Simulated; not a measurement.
**Volume per atom (Å³) in related cells**

A. TiN (rock salt, Fm-3m)
B. ZrN (rock salt, Fm-3m)

Computed with an electronic-structure code (plane waves, PAW), the program's default PAW set. Each column's cells are at rest at that level; cells on a host keep its relaxed lattice. Cells are local rest points, mostly with their start's symmetry.

| system | PBE |
|---|---|
| A | 9.58 |
| B | 12.12 |

With PBE the value of B exceeds that of A by 2.54 Å³.

The program is a code for electronic structure.
